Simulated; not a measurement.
Species: SO₂, charge 0, multiplicity 1. 
Structure (B3LYP-D3(BJ)/def2-TZVP minimum search):
```xyz
3

S      0.0030    -0.0061     0.3657
O      0.0167     1.2445    -0.3451
O     -0.0228    -1.2322    -0.3863
```

Atomisation energy built up term by term with the program (kcal/mol; UHF references for open shells; valence terms freeze the core; atomic spin-orbit terms are left out). CBS marks a two-point X^-3 extrapolation of the correlation energy; Hartree-Fock from the larger set.

The Hartree-Fock reference is unstable (checked in the largest basis), which strains HF and MP2. 

| term | basis | kcal/mol |
|---|---|---|
| Hartree-Fock | aug-cc-pV(Q+d)Z | 108.37 |
| CCSD correlation | CBS(aug-cc-pV(T+d)Z,aug-cc-pV(Q+d)Z) | 133.53 |
| (T) | CBS(aug-cc-pV(T+d)Z,aug-cc-pV(Q+d)Z) | 16.16 |
| core correlation | cc-pwCVTZ | 1.08 |
| scalar relativity (X2C) | cc-pVTZ-DK against cc-pVTZ | -0.73 |
| sum: De |  | 258.4 |

(T) makes 6.3 % of the CCSD(T) atomisation energy.
